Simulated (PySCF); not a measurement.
# C4H5F: core binding energies at several levels of theory, part 2 of 3

PySCF 2.14.0. Atoms count from 0. Earlier steps stand in the parts before.

## (6) Core holes by ΔSCF: PBE, X2C

Job settings and geometry (Å):

```
{"job": {"kind": "xps", "xc": "PBE"}, "charge": 0, "multiplicity": 1}
C     -2.034521     0.294179    -0.019701
C     -0.600459     0.075041    -0.086325
C      0.596607    -0.103930    -0.144117
C      2.034665    -0.326377    -0.207987
F      2.704412     0.754408    -0.725112
H     -2.586017    -0.535135    -0.489577
H     -2.309041     1.220680    -0.547616
H     -2.378796     0.386218     1.022094
H      2.429434    -0.530513     0.802949
H      2.253859    -1.206802    -0.838278
```

Method: delta-SCF UKS PBE, pcX-2 on the ionised atom, pcseg-1 elsewhere, spin-free X2C.

The log of the run:

```text
ground state, core basis on atom 0 (C), 126 functions
  cycle   1  E = -254.94675557  |g| = 5.32e-01
  cycle   2  E = -254.87979582  |g| = 8.04e-01
  cycle   3  E = -255.00440299  |g| = 1.70e-01
  cycle   4  E = -255.00863562  |g| = 9.76e-02
  cycle   5  E = -255.01081832  |g| = 3.22e-02
  cycle   6  E = -255.01106397  |g| = 4.30e-03
  cycle   7  E = -255.01106670  |g| = 1.11e-03
  cycle   8  E = -255.01106724  |g| = 1.93e-04
  E(ground) = -255.01112673 Eh
hole in C 1s of atom 0
  cycle   1  E = -243.77551097  |g| = 1.52e+00
  cycle   2  E = -242.38508763  |g| = 2.23e+00
  cycle   3  E = -243.92911422  |g| = 8.54e-01
  cycle   4  E = -244.08898854  |g| = 6.68e-01
  cycle   5  E = -244.31288527  |g| = 1.46e-01
  cycle   6  E = -244.31839258  |g| = 7.62e-02
  cycle   7  E = -244.32034661  |g| = 1.31e-02
  cycle   8  E = -244.32042355  |g| = 3.29e-03
  cycle   9  E = -244.32042880  |g| = 5.57e-04
  cycle  10  E = -244.32042986  |g| = 3.78e-04
  E(ion) = -244.32049235 Eh   <S^2> = 0.7599   hole on atom = 1.000   binding energy = 290.907 eV
ground state, core basis on atom 1 (C), 126 functions
  cycle   1  E = -255.01633379  |g| = 7.47e-02
  cycle   2  E = -255.01578995  |g| = 5.09e-02
  cycle   3  E = -255.01453881  |g| = 8.67e-02
  cycle   4  E = -255.01639767  |g| = 1.26e-02
  cycle   5  E = -255.01643843  |g| = 1.34e-03
  cycle   6  E = -255.01643831  |g| = 3.59e-04
  E(ground) = -255.01660477 Eh
hole in C 1s of atom 1
  cycle   1  E = -243.80117783  |g| = 1.53e+00
  cycle   2  E = -241.79006635  |g| = 2.49e+00
  cycle   3  E = -244.15682491  |g| = 6.94e-01
  cycle   4  E = -244.29635005  |g| = 4.18e-01
  cycle   5  E = -244.35282968  |g| = 1.45e-01
  cycle   6  E = -244.36224051  |g| = 6.87e-02
  cycle   7  E = -244.36418481  |g| = 2.14e-02
  cycle   8  E = -244.36436613  |g| = 5.87e-03
  cycle   9  E = -244.36439035  |g| = 1.38e-03
  cycle  10  E = -244.36439425  |g| = 7.32e-04
  cycle  11  E = -244.36439544  |g| = 3.44e-04
  E(ion) = -244.36454388 Eh   <S^2> = 0.7805   hole on atom = 1.000   binding energy = 289.857 eV
ground state, core basis on atom 2 (C), 126 functions
  cycle   1  E = -255.01663475  |g| = 7.87e-02
  cycle   2  E = -255.01435500  |g| = 9.99e-02
  cycle   3  E = -255.01521775  |g| = 8.05e-02
  cycle   4  E = -255.01686184  |g| = 6.33e-03
  cycle   5  E = -255.01687133  |g| = 7.74e-04
  cycle   6  E = -255.01687165  |g| = 3.87e-04
  E(ground) = -255.01703337 Eh
hole in C 1s of atom 2
  cycle   1  E = -243.81285469  |g| = 1.53e+00
  cycle   2  E = -242.20731101  |g| = 2.32e+00
  cycle   3  E = -244.12401123  |g| = 7.38e-01
  cycle   4  E = -244.25724849  |g| = 4.87e-01
  cycle   5  E = -244.36088726  |g| = 1.65e-01
  cycle   6  E = -244.37528114  |g| = 4.40e-02
  cycle   7  E = -244.37596515  |g| = 1.59e-02
  cycle   8  E = -244.37606102  |g| = 6.43e-03
  cycle   9  E = -244.37608243  |g| = 1.18e-03
  cycle  10  E = -244.37608627  |g| = 7.05e-04
  cycle  11  E = -244.37608684  |g| = 2.69e-04
  E(ion) = -244.37624880 Eh   <S^2> = 0.7767   hole on atom = 1.000   binding energy = 289.550 eV
ground state, core basis on atom 3 (C), 126 functions
  cycle   1  E = -255.01583106  |g| = 7.70e-02
  cycle   2  E = -255.01545787  |g| = 5.54e-02
  cycle   3  E = -255.01560773  |g| = 4.67e-02
  cycle   4  E = -255.01594782  |g| = 1.33e-02
  cycle   5  E = -255.01599072  |g| = 3.04e-03
  cycle   6  E = -255.01599277  |g| = 3.15e-04
  E(ground) = -255.01615557 Eh
hole in C 1s of atom 3
  cycle   1  E = -243.71576807  |g| = 1.52e+00
  cycle   2  E = -240.97359222  |g| = 2.67e+00
  cycle   3  E = -243.78862501  |g| = 9.71e-01
  cycle   4  E = -244.08086503  |g| = 6.31e-01
  cycle   5  E = -244.22351072  |g| = 2.61e-01
  cycle   6  E = -244.24711619  |g| = 1.56e-01
  cycle   7  E = -244.25717705  |g| = 2.35e-02
  cycle   8  E = -244.25744581  |g| = 3.89e-03
  cycle   9  E = -244.25745248  |g| = 1.17e-03
  cycle  10  E = -244.25745387  |g| = 4.52e-04
  E(ion) = -244.25761745 Eh   <S^2> = 0.7615   hole on atom = 1.000   binding energy = 292.755 eV
ground state, core basis on atom 4 (F), 126 functions
  cycle   1  E = -255.06327644  |g| = 1.39e-01
  cycle   2  E = -255.06255901  |g| = 8.09e-02
  cycle   3  E = -255.06228962  |g| = 9.17e-02
  cycle   4  E = -255.06347628  |g| = 1.35e-02
  cycle   5  E = -255.06352442  |g| = 1.60e-03
  cycle   6  E = -255.06352408  |g| = 4.36e-04
  E(ground) = -255.06355540 Eh
hole in F 1s of atom 4
  cycle   1  E = -228.75771737  |g| = 2.61e+00
  cycle   2  E = -227.65678050  |g| = 2.66e+00
  cycle   3  E = -229.08964740  |g| = 1.03e+00
  cycle   4  E = -229.32530999  |g| = 7.73e-01
  cycle   5  E = -229.59926921  |g| = 3.52e-01
  cycle   6  E = -229.65997387  |g| = 8.62e-02
  cycle   7  E = -229.66357920  |g| = 1.55e-02
  cycle   8  E = -229.66368371  |g| = 6.96e-03
  cycle   9  E = -229.66370617  |g| = 1.29e-03
  cycle  10  E = -229.66370735  |g| = 2.48e-04
  E(ion) = -229.66362209 Eh   <S^2> = 0.7551   hole on atom = 1.000   binding energy = 691.167 eV
```

Run time: 24 s. Hardware: 1 thread of Arm Neoverse N1, shared host; peak memory 0.46 GiB.

The holes in one table. −ε is the ground-state orbital energy:

```csv
hole,stands for,environment,ΔSCF (eV),−ε (eV),⟨S²⟩
C1s on C0,C0,propargylic methyl carbon,290.91,269.9,0.760
C1s on C1,C1,alkyne carbon,289.86,269.3,0.780
C1s on C2,C2,alkyne carbon,289.55,269.0,0.777
C1s on C3,C3,propargylic sp3 CH2 bonded to F,292.75,271.6,0.761
F1s on F4,F4,fluorine on an sp3 carbon,691.17,660.2,0.755
```

## (7) X-ray photoelectron lines: HF, X2C

Settings changed since step 6:

```diff
@@ -1,2 +1,2 @@
-{"job": {"kind": "xps", "xc": "PBE"}, "charge": 0, "multiplicity": 1}
+{"job": {"kind": "xps", "xc": "HF"}, "charge": 0, "multiplicity": 1}
 C     -2.034521     0.294179    -0.019701
```

Level: delta-SCF UKS HF, pcX-2 on the ionised atom, pcseg-1 elsewhere, spin-free X2C.

The log of the run:

```text
ground state, core basis on atom 0 (C), 126 functions
  cycle   1  E = -253.75042057  |g| = 5.77e-01
  cycle   2  E = -253.82588666  |g| = 2.98e-01
  cycle   3  E = -253.84194889  |g| = 6.38e-02
  cycle   4  E = -253.84313536  |g| = 2.06e-02
  cycle   5  E = -253.84324353  |g| = 5.51e-03
  cycle   6  E = -253.84325207  |g| = 1.92e-03
  cycle   7  E = -253.84325361  |g| = 5.33e-04
  cycle   8  E = -253.84325379  |g| = 1.88e-04
  E(ground) = -253.84325379 Eh
hole in C 1s of atom 0
  cycle   1  E = -242.57962890  |g| = 1.49e+00
  cycle   2  E = -242.93575683  |g| = 7.31e-01
  cycle   3  E = -243.11146044  |g| = 1.37e-01
  cycle   4  E = -243.11858416  |g| = 5.74e-02
  cycle   5  E = -243.12026340  |g| = 1.66e-02
  cycle   6  E = -243.12070745  |g| = 9.81e-03
  cycle   7  E = -243.12095084  |g| = 4.33e-03
  cycle   8  E = -243.12100671  |g| = 2.76e-03
  cycle   9  E = -243.12102978  |g| = 2.52e-03
  cycle  10  E = -243.12105425  |g| = 2.37e-03
  cycle  11  E = -243.12115064  |g| = 1.77e-03
  cycle  12  E = -243.12123761  |g| = 8.01e-04
  cycle  13  E = -243.12124771  |g| = 3.24e-04
  E(ion) = -243.12124771 Eh   <S^2> = 0.8116   hole on atom = 1.000   binding energy = 291.761 eV
ground state, core basis on atom 1 (C), 126 functions
  cycle   1  E = -253.85045270  |g| = 3.12e-02
  cycle   2  E = -253.85057447  |g| = 4.87e-03
  cycle   3  E = -253.85058067  |g| = 2.55e-03
  cycle   4  E = -253.85058214  |g| = 5.80e-04
  cycle   5  E = -253.85058226  |g| = 2.74e-04
  E(ground) = -253.85058226 Eh
hole in C 1s of atom 1
  cycle   1  E = -242.60272770  |g| = 1.50e+00
  cycle   2  E = -242.82050959  |g| = 9.91e-01
  cycle   3  E = -243.14351226  |g| = 2.21e-01
  cycle   4  E = -243.16430896  |g| = 5.78e-02
  cycle   5  E = -243.16678986  |g| = 2.84e-02
  cycle   6  E = -243.16870171  |g| = 2.61e-02
  cycle   7  E = -243.17140607  |g| = 2.39e-02
  cycle   8  E = -243.17738533  |g| = 1.74e-02
  cycle   9  E = -243.17925752  |g| = 8.69e-03
  cycle  10  E = -243.17918554  |g| = 7.29e-03
  cycle  11  E = -243.17942706  |g| = 8.55e-04
  cycle  12  E = -243.17942780  |g| = 5.03e-04
  cycle  13  E = -243.17942856  |g| = 1.86e-04
  E(ion) = -243.17942856 Eh   <S^2> = 1.2255   hole on atom = 1.000   binding energy = 290.377 eV
ground state, core basis on atom 2 (C), 126 functions
  cycle   1  E = -253.85094516  |g| = 2.85e-02
  cycle   2  E = -253.85102685  |g| = 1.16e-02
  cycle   3  E = -253.85105242  |g| = 5.82e-03
  cycle   4  E = -253.85106029  |g| = 3.44e-04
  E(ground) = -253.85106029 Eh
hole in C 1s of atom 2
  cycle   1  E = -242.61654294  |g| = 1.50e+00
  cycle   2  E = -242.85363758  |g| = 9.66e-01
  cycle   3  E = -243.16017837  |g| = 2.09e-01
  cycle   4  E = -243.17855017  |g| = 5.52e-02
  cycle   5  E = -243.18075802  |g| = 2.63e-02
  cycle   6  E = -243.18262886  |g| = 2.32e-02
  cycle   7  E = -243.18524913  |g| = 1.98e-02
  cycle   8  E = -243.18920321  |g| = 1.32e-02
  cycle   9  E = -243.18984958  |g| = 3.88e-03
  cycle  10  E = -243.18984372  |g| = 2.52e-03
  cycle  11  E = -243.18986129  |g| = 8.32e-04
  cycle  12  E = -243.18986237  |g| = 4.45e-04
  E(ion) = -243.18986237 Eh   <S^2> = 1.1108   hole on atom = 1.000   binding energy = 290.106 eV
ground state, core basis on atom 3 (C), 126 functions
  cycle   1  E = -253.84877143  |g| = 3.17e-02
  cycle   2  E = -253.84890794  |g| = 6.52e-03
  cycle   3  E = -253.84891847  |g| = 3.05e-03
  cycle   4  E = -253.84892058  |g| = 6.93e-04
  cycle   5  E = -253.84892079  |g| = 3.34e-04
  E(ground) = -253.84892079 Eh
hole in C 1s of atom 3
  cycle   1  E = -242.50473345  |g| = 1.48e+00
  cycle   2  E = -242.82271483  |g| = 8.04e-01
  cycle   3  E = -243.02753411  |g| = 1.73e-01
  cycle   4  E = -243.03896234  |g| = 5.82e-02
  cycle   5  E = -243.04068792  |g| = 2.02e-02
  cycle   6  E = -243.04124725  |g| = 1.40e-02
  cycle   7  E = -243.04168199  |g| = 8.81e-03
  cycle   8  E = -243.04194004  |g| = 4.82e-03
  cycle   9  E = -243.04202298  |g| = 3.56e-03
  cycle  10  E = -243.04207985  |g| = 2.96e-03
  cycle  11  E = -243.04215004  |g| = 2.40e-03
  cycle  12  E = -243.04219993  |g| = 2.04e-03
  cycle  13  E = -243.04225917  |g| = 1.45e-03
  cycle  14  E = -243.04229921  |g| = 5.57e-04
  cycle  15  E = -243.04230263  |g| = 2.61e-04
  E(ion) = -243.04230263 Eh   <S^2> = 0.8330   hole on atom = 1.000   binding energy = 294.063 eV
ground state, core basis on atom 4 (F), 126 functions
  cycle   1  E = -253.89910340  |g| = 3.85e-02
  cycle   2  E = -253.89918785  |g| = 8.43e-03
  cycle   3  E = -253.89919633  |g| = 4.76e-03
  cycle   4  E = -253.89919965  |g| = 6.50e-04
  cycle   5  E = -253.89919984  |g| = 3.74e-04
  E(ground) = -253.89919984 Eh
hole in F 1s of atom 4
  cycle   1  E = -227.59150675  |g| = 2.56e+00
  cycle   2  E = -228.25405806  |g| = 1.18e+00
  cycle   3  E = -228.48287821  |g| = 8.64e-02
  cycle   4  E = -228.48502114  |g| = 2.59e-02
  cycle   5  E = -228.48533773  |g| = 1.43e-02
  cycle   6  E = -228.48548516  |g| = 4.51e-03
  cycle   7  E = -228.48550996  |g| = 1.73e-03
  cycle   8  E = -228.48551619  |g| = 1.04e-03
  cycle   9  E = -228.48552027  |g| = 7.82e-04
  cycle  10  E = -228.48552323  |g| = 6.52e-04
  cycle  11  E = -228.48552656  |g| = 5.23e-04
  cycle  12  E = -228.48552979  |g| = 3.86e-04
  E(ion) = -228.48552979 Eh   <S^2> = 0.7633   hole on atom = 1.000   binding energy = 691.541 eV
```

Wall time 23 s (1 thread of Arm Neoverse N1, shared host); peak memory 0.46 GiB.

The holes in one table. −ε is the ground-state orbital energy:

```csv
hole,stands for,environment,ΔSCF (eV),−ε (eV),⟨S²⟩
C1s on C0,C0,propargylic methyl carbon,291.76,306.5,0.812
C1s on C1,C1,alkyne carbon,290.38 (doubtful),306.1,1.225
C1s on C2,C2,alkyne carbon,290.11 (doubtful),305.7,1.111
C1s on C3,C3,propargylic sp3 CH2 bonded to F,294.06,308.7,0.833
F1s on F4,F4,fluorine on an sp3 carbon,691.54,715.9,0.763
```

Doubtful: the ion did not converge, its hole moved, or its ⟨S²⟩ is well above 0.75.

## (8) X-ray photoelectron lines: SCAN, X2C

Settings changed since step 7:

```diff
@@ -1,2 +1,2 @@
-{"job": {"kind": "xps", "xc": "HF"}, "charge": 0, "multiplicity": 1}
+{"job": {"kind": "xps", "basis": "pcX-1"}, "charge": 0, "multiplicity": 1}
 C     -2.034521     0.294179    -0.019701
```

Method: delta-SCF UKS SCAN, pcX-1 on the ionised atom, pcseg-1 elsewhere, spin-free X2C.

The log of the run:

```text
ground state, core basis on atom 0 (C), 105 functions
  cycle   1  E = -255.12739848  |g| = 5.18e-01
  cycle   2  E = -255.08790212  |g| = 7.17e-01
  cycle   3  E = -255.18137583  |g| = 1.32e-01
  cycle   4  E = -255.18412643  |g| = 6.68e-02
  cycle   5  E = -255.18506321  |g| = 3.04e-02
  cycle   6  E = -255.18529593  |g| = 4.13e-03
  cycle   7  E = -255.18529950  |g| = 9.10e-04
  cycle   8  E = -255.18530142  |g| = 3.04e-04
  E(ground) = -255.18871817 Eh
hole in C 1s of atom 0
  cycle   1  E = -243.91328746  |g| = 1.50e+00
  cycle   2  E = -243.23828874  |g| = 1.76e+00
  cycle   3  E = -244.22126465  |g| = 6.81e-01
  cycle   4  E = -244.33616060  |g| = 4.85e-01
  cycle   5  E = -244.45909033  |g| = 6.32e-02
  cycle   6  E = -244.46043603  |g| = 3.37e-02
  cycle   7  E = -244.46084558  |g| = 8.81e-03
  cycle   8  E = -244.46088366  |g| = 4.73e-03
  cycle   9  E = -244.46090577  |g| = 1.95e-03
  cycle  10  E = -244.46091768  |g| = 1.50e-03
  cycle  11  E = -244.46092404  |g| = 9.51e-04
  cycle  12  E = -244.46093038  |g| = 5.44e-04
  cycle  13  E = -244.46093219  |g| = 1.89e-04
  E(ion) = -244.46394911 Eh   <S^2> = 0.7703   hole on atom = 1.000   binding energy = 291.836 eV
ground state, core basis on atom 1 (C), 105 functions
  cycle   1  E = -255.18642246  |g| = 4.68e-02
  cycle   2  E = -255.18509643  |g| = 8.60e-02
  cycle   3  E = -255.18673755  |g| = 2.68e-02
  cycle   4  E = -255.18692648  |g| = 3.45e-03
  cycle   5  E = -255.18692949  |g| = 9.64e-04
  cycle   6  E = -255.18693062  |g| = 2.13e-04
  E(ground) = -255.19116199 Eh
hole in C 1s of atom 1
  cycle   1  E = -243.93596731  |g| = 1.51e+00
  cycle   2  E = -242.69270790  |g| = 2.06e+00
  cycle   3  E = -244.24219089  |g| = 7.45e-01
  cycle   4  E = -244.42441180  |g| = 3.86e-01
  cycle   5  E = -244.48961047  |g| = 1.58e-01
  cycle   6  E = -244.50156932  |g| = 5.68e-02
  cycle   7  E = -244.50291952  |g| = 1.59e-02
  cycle   8  E = -244.50324830  |g| = 9.51e-03
  cycle   9  E = -244.50350460  |g| = 6.04e-03
  cycle  10  E = -244.50363845  |g| = 2.73e-03
  cycle  11  E = -244.50365672  |g| = 1.13e-03
  cycle  12  E = -244.50365819  |g| = 4.54e-04
  E(ion) = -244.50692149 Eh   <S^2> = 0.8497   hole on atom = 1.000   binding energy = 290.733 eV
ground state, core basis on atom 2 (C), 105 functions
  cycle   1  E = -255.18616202  |g| = 6.50e-02
  cycle   2  E = -255.17911924  |g| = 1.76e-01
  cycle   3  E = -255.18713726  |g| = 9.39e-03
  cycle   4  E = -255.18715556  |g| = 3.76e-03
  cycle   5  E = -255.18716002  |g| = 9.64e-04
  cycle   6  E = -255.18716026  |g| = 3.03e-04
  E(ground) = -255.19162736 Eh
hole in C 1s of atom 2
  cycle   1  E = -243.94795692  |g| = 1.51e+00
  cycle   2  E = -242.82528137  |g| = 2.02e+00
  cycle   3  E = -244.25818047  |g| = 7.41e-01
  cycle   4  E = -244.43892648  |g| = 3.80e-01
  cycle   5  E = -244.50686846  |g| = 1.16e-01
  cycle   6  E = -244.51437180  |g| = 3.58e-02
  cycle   7  E = -244.51502412  |g| = 1.33e-02
  cycle   8  E = -244.51525605  |g| = 9.34e-03
  cycle   9  E = -244.51542784  |g| = 5.54e-03
  cycle  10  E = -244.51552819  |g| = 2.78e-03
  cycle  11  E = -244.51553977  |g| = 1.13e-03
  cycle  12  E = -244.51554045  |g| = 3.82e-04
  E(ion) = -244.51886164 Eh   <S^2> = 0.8320   hole on atom = 1.000   binding energy = 290.421 eV
ground state, core basis on atom 3 (C), 105 functions
  cycle   1  E = -255.18499665  |g| = 4.53e-02
  cycle   2  E = -255.18347851  |g| = 8.85e-02
  cycle   3  E = -255.18530585  |g| = 2.41e-02
  cycle   4  E = -255.18544991  |g| = 4.88e-03
  cycle   5  E = -255.18545378  |g| = 2.45e-03
  cycle   6  E = -255.18545630  |g| = 1.98e-04
  E(ground) = -255.18817467 Eh
hole in C 1s of atom 3
  cycle   1  E = -243.84472167  |g| = 1.50e+00
  cycle   2  E = -241.89227782  |g| = 2.34e+00
  cycle   3  E = -244.05975304  |g| = 8.08e-01
  cycle   4  E = -244.26566182  |g| = 5.17e-01
  cycle   5  E = -244.36863057  |g| = 1.87e-01
  cycle   6  E = -244.38174177  |g| = 1.13e-01
  cycle   7  E = -244.38706073  |g| = 1.61e-02
  cycle   8  E = -244.38720333  |g| = 4.97e-03
  cycle   9  E = -244.38723465  |g| = 2.40e-03
  cycle  10  E = -244.38724751  |g| = 1.62e-03
  cycle  11  E = -244.38725337  |g| = 1.15e-03
  cycle  12  E = -244.38725755  |g| = 7.09e-04
  cycle  13  E = -244.38726047  |g| = 4.37e-04
  E(ion) = -244.39072598 Eh   <S^2> = 0.7740   hole on atom = 1.000   binding energy = 293.814 eV
ground state, core basis on atom 4 (F), 105 functions
  cycle   1  E = -255.18094833  |g| = 4.27e-02
  cycle   2  E = -255.18078700  |g| = 4.02e-02
  cycle   3  E = -255.18107720  |g| = 2.18e-02
  cycle   4  E = -255.18115752  |g| = 1.22e-02
  cycle   5  E = -255.18119559  |g| = 2.36e-03
  cycle   6  E = -255.18119569  |g| = 2.94e-04
  E(ground) = -255.18657707 Eh
hole in F 1s of atom 4
  cycle   1  E = -228.85721679  |g| = 2.57e+00
  cycle   2  E = -228.16383444  |g| = 2.34e+00
  cycle   3  E = -229.29893556  |g| = 8.85e-01
  cycle   4  E = -229.49744892  |g| = 6.37e-01
  cycle   5  E = -229.70093590  |g| = 2.32e-01
  cycle   6  E = -229.72865726  |g| = 6.08e-02
  cycle   7  E = -229.73055062  |g| = 8.81e-03
  cycle   8  E = -229.73058112  |g| = 4.69e-03
  cycle   9  E = -229.73059331  |g| = 8.94e-04
  cycle  10  E = -229.73059451  |g| = 3.62e-04
  E(ion) = -229.74168184 Eh   <S^2> = 0.7575   hole on atom = 1.000   binding energy = 692.391 eV
```

It took 29 s on 1 thread of Arm Neoverse N1, shared host; peak memory 0.46 GiB.

Binding energies by hole, beside the orbital energy of the ground state; the difference holds orbital relaxation and, for a density functional, its self-interaction error:

```csv
hole,stands for,environment,ΔSCF (eV),−ε (eV),⟨S²⟩
C1s on C0,C0,propargylic methyl carbon,291.84,274.4,0.770
C1s on C1,C1,alkyne carbon,290.73,273.8,0.850
C1s on C2,C2,alkyne carbon,290.42,273.5,0.832
C1s on C3,C3,propargylic sp3 CH2 bonded to F,293.81,276.2,0.774
F1s on F4,F4,fluorine on an sp3 carbon,692.39,665.8,0.758
```

(Part 2 of 3 ends here.)
